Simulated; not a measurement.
**B2H (quartet): inputs that go wrong at scale of all distances = 1.488**

1 input is run for B2H (quartet) as typed; the log has to tell whether the result can be used and what must change.

Computed with an electronic-structure code, Gaussian basis. Level: the settings change from run to run.

## Step 1: The geometry

The geometry derives from a PBE0/def2-TZVP stationary point (not a proven minimum). All distances are scaled together.

3 atoms, charge 0, spin multiplicity 4.

Atoms are counted from 1 here; the program's logs count them from 0.

No contacts short enough for the rule that draws bonds.

## Step 2: Input 1

Contents of in.yaml:

```yaml
crystal:
  periodic: [false, false, false]
  atoms:
    - {symbol: B, position_ang: [0.000000, 0.000000, 0.169721]}
    - {symbol: B, position_ang: [0.000000, 0.000000, -2.092674]}
    - {symbol: H, position_ang: [0.000000, 0.000000, 1.922953]}
basis:
  gaussian: {orbitals: cc-pVDZ, point_charges: [{charge: -0.50, position_ang: [4.366, 0.337, 0.909]}]}
magnetization: {spin_polarized: false, initial_magnetization: 3}
correlation: {method: fic_nevpt4_sd, electrons: outside_noble_gas, active_space: {window: {electrons: 5, orbitals: 4}}}
scf: {lower_state_search: light}
nroots: 3
```

Started as:

```
dft run in.yaml --threads 1 --pin off --events-out ev --progress --plain --max-ram 2393MiB
```

Log:

```text
Error: YAML parse error: error: line 12 column 1: unknown field `nroots`, expected one of crystal, accuracy, basis, kpoints, hamiltonian, magnetization, projection, total_charge, correlation, batch, efield, external_charges, scf, relax, neb, saddle, md, ramp, phonons, dielectric, real_time, elastic, magnetic_configurations, gw, evaluate, workflow, output, checkpoint, execution
  --> <input>:12:1
   |
10 | correlation: {method: fic_nevpt4_sd, electrons: outside_noble_gas…
11 | scf: {lower_state_search: light}
12 | nroots: 3
   | ^ unknown field `nroots`, expected one of crystal, accuracy, basis, kpoints, hamiltonian, magnetization, projection, total_charge, correlation, batch, efield, external_charges, scf, relax, neb, saddle, md, ramp, phonons, dielectric, real_time, elastic, magnetic_configurations, gw, evaluate, workflow, output, checkpoint, execution
```

It took 0.03 s on 1 thread of Arm Neoverse V2, shared host.

What is wrong: The run was refused. The input holds a key that the program doesn't read here. Fix: remove it or spell it as the reference does.

## Step 3: Summary

```
input                    level    ended                                                     cause    time
    1  NEVPT4(SD)(5,4)/cc-pVDZ  refused  the input holds a key that the program doesn't read here  0.03 s
```

1 refused.
